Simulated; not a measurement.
A run for the program: R-CCSD(T)/aug-cc-pVTZ on C2H4 (SMILES C=C) with ghost functions, monomers drawn apart or pushed together.

Input:
```yaml
crystal:
  periodic: [false, false, false]
  atoms:
    - {symbol: C, position_ang: [0.40942645, 0.55153586, -0.32883006]}
    - {symbol: C, position_ang: [-0.13505697, -0.61369184, -0.01149816]}
    - {symbol: H, position_ang: [1.48203390, 0.70262540, -0.31143485]}
    - {symbol: H, position_ang: [-0.19496967, 1.40264911, -0.61852531]}
    - {symbol: H, position_ang: [-1.20767617, -0.76484229, -0.02834837]}
    - {symbol: H, position_ang: [0.46917994, -1.46471260, 0.27883128]}
basis:
  gaussian:
    orbitals: aug-cc-pVTZ
    ghost_atoms:
      - {symbol: H, position_ang: [-0.53436394, 0.15495541, 4.14937766]}
      - {symbol: H, position_ang: [-0.67096488, 0.11821039, 4.88062348]}
magnetization: {spin_polarized: false}
correlation: {method: ccsd_t, electrons: outside_noble_gas}
scf: {lower_state_search: off}
```

The log:

```
WARN dft: RAYON_NUM_THREADS=1 ignored (pool sized by the plan → 1); use --threads N
Functional definition: HF
these checks for a lower state are left out or cut short: stability, starts, cluster_reference, orbital_swaps, neighbouring_geometries, increment
integrals: 1.23 GiB planned
1270 factors; integrals over basis functions are off by at most 1.5e-3 eV
mean field: 0.56 GiB planned
mean field evaluation 1: about -2122.3866 eV, gradient 2.7e1 eV
mean field evaluation 2: about -2122.3879 eV, gradient 2.7e1 eV
mean field evaluation 4: about -2124.2389 eV, gradient 2.0e0 eV
mean field evaluation 8: about -2124.2540 eV, gradient 9.2e-5 eV
mean field -2124.25402941 eV, -78.0648957096 hartree, gradient 2.1e-6 eV, S^2 0.000000; 0 other end points of the search recorded, 0 dependent functions left out
2 core orbitals not correlated
reference -2124.25402941 eV, -78.0648957096 hartree; 6, 6 occupied and 222, 222 virtual orbitals, 1270 factors
second order -9.24006673 eV of doubles, -0.00000000 eV of singles
coupled cluster: 1.41 GiB planned
cycle   1  -9.58364824 eV  change   -3.4e-1 eV  update   6.3e-2
cycle   2  -9.84154721 eV  change   -2.6e-1 eV  update   2.1e-2
cycle   3  -9.88667246 eV  change   -4.5e-2 eV  update   9.0e-3
cycle   4  -9.88550891 eV  change    1.2e-3 eV  update   2.4e-3
cycle   5  -9.88600118 eV  change   -4.9e-4 eV  update   5.8e-4
cycle   6  -9.88599409 eV  change    7.1e-6 eV  update   1.5e-4
cycle   7  -9.88597995 eV  change    1.4e-5 eV  update   3.7e-5
cycle   8  -9.88599202 eV  change   -1.2e-5 eV  update   1.1e-5
perturbative correction -0.41935858 eV, -0.0154111436 hartree
Total energy: -2134.55938001 eV, -78.4436103591 hartree
Checks for a lower state left out: stability, starts, cluster_reference, orbital_swaps, neighbouring_geometries, increment
```

The run converged.

Cost: very roughly 3 core-minutes.
